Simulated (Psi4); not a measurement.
# AlH (SMILES [AlH]): MP3/def2-TZVPPD

Aim: the vertical ionisation energy of AlH at MP3/def2-TZVPPD, from 2 runs. 

Program for the calculation: Psi4 1.11.

1 further run of the same task is left out (set aside as unsound or not needed).

**1. Starting point**

AlH: 2 atoms, total charge 0, spin state singlet. SMILES: `[AlH]`. Geometry: relaxed at PBE0-D4/def2-TZVP.

Bond lengths: Al1–H2 1.665 Å.

**2. A single-point energy at MP3/def2-TZVPPD**

File calc.py:

```python
import psi4

psi4.set_memory('2200 MB')
psi4.set_num_threads(1)
psi4.core.set_output_file('psi4.out', False)

m = psi4.geometry("""
0 1
Al     0.000000     0.000000    -0.025640
H      0.000000     0.000000     1.639110
symmetry c1
no_reorient
no_com
""")

options = {'basis': 'def2-TZVPPD', 'puream': True, 'e_convergence': 1e-09, 'd_convergence': 1e-08, 'scf_type': 'pk', 'num_frozen_docc': 5, 'mp_type': 'conv'}
psi4.set_options(options)

result = psi4.energy('mp3')
print(f'mp3 energy: {result:.10f} Eh')
```

Command:

```bash
$ python calc.py
```

psi4.out, shortened:

```text
[...]
  Running in c1 symmetry.
[...]
  Nuclear repulsion =    4.132334427817991
[...]
  Multiplicity = 1
[...]
  Nalpha       = 7
  Nbeta        = 7
[...]
    Number of basis functions: 65
[...]
   @RHF iter   1:  -242.45374191412063   -5.52386e-01   1.80750e-03 ADIIS/DIIS
[...]
   @RHF iter   8:  -242.45793538680979   -3.77156e-11   8.08058e-09 DIIS
[...]
    Orbital Energies [Eh]
    ---------------------
    Doubly Occupied:
       1A    -58.489664     2A     -4.901583     3A     -3.210901
       4A     -3.210901     5A     -3.209819     6A     -0.494078
       7A     -0.289243
[...]
  @RHF Final Energy:  -242.45793538680979
   => Energetics <=
    Nuclear Repulsion Energy =              4.1323344278179910
    One-Electron Energy =                -345.5681620810899517
    Two-Electron Energy =                  98.9778922664622058
    Total Energy =                       -242.4579353868097655
[...]
 Multipole Moments:
 ------------------------------------------------------------------------------------
     Multipole            Electronic (a.u.)      Nuclear  (a.u.)        Total (a.u.)
 ------------------------------------------------------------------------------------
 L = 1.  Multiply by 2.5417464519 to convert [e a0] to [Debye]
 Dipole X            :         -0.0000000            0.0000000           -0.0000000
 Dipole Y            :         -0.0000000            0.0000000           -0.0000000
 Dipole Z            :         -2.4574170            2.4675855            0.0101685
 Magnitude           :                                                    0.0101685
[...]
	SCS-MP2 Total Energy (a.u.)        :  -242.52989838210706
	SOS-MP2 Total Energy (a.u.)        :  -242.53473054857727
[...]
	SOS-PI-MP2 Total Energy (a.u.)     :  -242.54063786871325
[...]
	MP2 Total Energy (a.u.)            :  -242.52023404916667
[...]
	SCS-MP3 Total Energy (a.u.)        :  -242.53347200871406
[...]
	MP3 Total Energy (a.u.)            :  -242.53452855559459
[...]
```

Standard output:

```text
mp3 energy: -242.5345285556 Eh
```

It took 5.4 s on 1 thread of Intel Xeon Platinum 8259CL at 2.50GHz (Skylake/Cascade Lake), shared host; peak memory 0.37 GiB.

**3. The doublet cation**

File job.inp:

```
memory 2200 MB

molecule geom {
  1 2
  Al     0.000000     0.000000    -0.025640
  H      0.000000     0.000000     1.639110
  symmetry c1
  no_reorient
  no_com
}

set basis def2-TZVPPD
set reference uhf
set puream true
set e_convergence 1e-09
set d_convergence 1e-08
set scf_type pk
set num_frozen_docc 5
set maxiter 100
set mp_type conv

E = energy("mp3")
```

Command:

```bash
$ psi4 -i job.inp -o job.out -n 1
```

job.out, shortened:

```text
[...]
  Running in c1 symmetry.
[...]
  Nuclear repulsion =    4.132334427817991
[...]
  Multiplicity = 2
[...]
  Nalpha       = 7
  Nbeta        = 6
[...]
    Number of basis functions: 65
[...]
   @UHF iter   1:  -242.15893663083227   -2.57581e-01   2.36812e-03 DIIS/ADIIS
[...]
   @UHF iter  12:  -242.19138853823418   -2.61480e-12   3.51949e-09 DIIS
[...]
   @S^2 Observed:                7.853362835E-01
[...]
  @UHF Final Energy:  -242.19138853823418
   => Energetics <=
    Nuclear Repulsion Energy =              4.1323344278179910
    One-Electron Energy =                -341.2545629710581920
    Two-Electron Energy =                  94.9308400050060470
    Total Energy =                       -242.1913885382341789
  UHF NO Occupations:
  HONO-2 :    5  A 1.9999931
  HONO-1 :    6  A 1.9821864
[...]
 Multipole Moments:
 ------------------------------------------------------------------------------------
     Multipole            Electronic (a.u.)      Nuclear  (a.u.)        Total (a.u.)
 ------------------------------------------------------------------------------------
 L = 1.  Multiply by 2.5417464519 to convert [e a0] to [Debye]
 Dipole X            :          0.0000000            0.0000000            0.0000000
 Dipole Y            :          0.0000000            0.0000000            0.0000000
 Dipole Z            :         -2.5946132            2.4675855           -0.1270278
 Magnitude           :                                                    0.1270278
[...]
	SCS-MP2 Total Energy (a.u.)        :  -242.23009014533895
	SOS-MP2 Total Energy (a.u.)        :  -242.23288427984971
[...]
	SOS-PI-MP2 Total Energy (a.u.)     :  -242.23607625997397
[...]
	MP2 Total Energy (a.u.)            :  -242.22450187631748
[...]
	SCS-MP3 Total Energy (a.u.)        :  -242.23208784415272
[...]
	MP3 Total Energy (a.u.)            :  -242.23249267157257
[...]
```

It took 6.6 s on 1 thread of Intel Xeon Platinum 8259CL at 2.50GHz (Skylake/Cascade Lake), shared host; peak memory 0.38 GiB.

**4. Summary of results**

Level: MP3/def2-TZVPPD, 5 core orbitals frozen.

| quantity | value |
| --- | --- |
| singlet AlH: total energy | -242.53453 Eh |
| singlet AlH: HOMO energy (Hartree–Fock orbitals) | -7.87 eV |
| singlet AlH: LUMO energy (Hartree–Fock orbitals) | 0.82 eV |
| singlet AlH: HOMO–LUMO gap (Hartree–Fock orbitals) | 8.69 eV |
| singlet AlH: correlation energy (5 core orbitals frozen) | -76.6 mEh |
| doublet cation: total energy | -242.23249 Eh |
| doublet cation: HOMO energy (Hartree–Fock orbitals) (highest over α and β) | -16.92 eV |
| doublet cation: LUMO energy (Hartree–Fock orbitals) (lowest over α and β) | -6.73 eV |
| doublet cation: correlation energy (5 core orbitals frozen) | -41.1 mEh |
| doublet cation: ⟨S²⟩ of the reference determinant | 0.785 |
| vertical ionisation energy (to the doublet cation) | 8.219 eV |

What this shows: Removing an electron at fixed nuclei costs 8.22 eV (190 kcal/mol).
